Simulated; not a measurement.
Input for the program: R-B3LYP-D3(BJ)/def2-TZVP on F2.

Input:
```yaml
crystal:
  periodic: [false, false, false]
  atoms:
    - {symbol: F, position_ang: [0.00000000, 0.00000000, 0.00000000]}
    - {symbol: F, position_ang: [0.00000000, 0.00000000, 1.08300000]}
basis:
  gaussian:
    orbitals: def2-TZVP
hamiltonian:
  xc: b3lyp
  dispersion: d3bj
relax: {f_tol: 0.003, max_steps: 120}
```

Task: Give the final energy of this run.

Result: -199.5998 hartree.
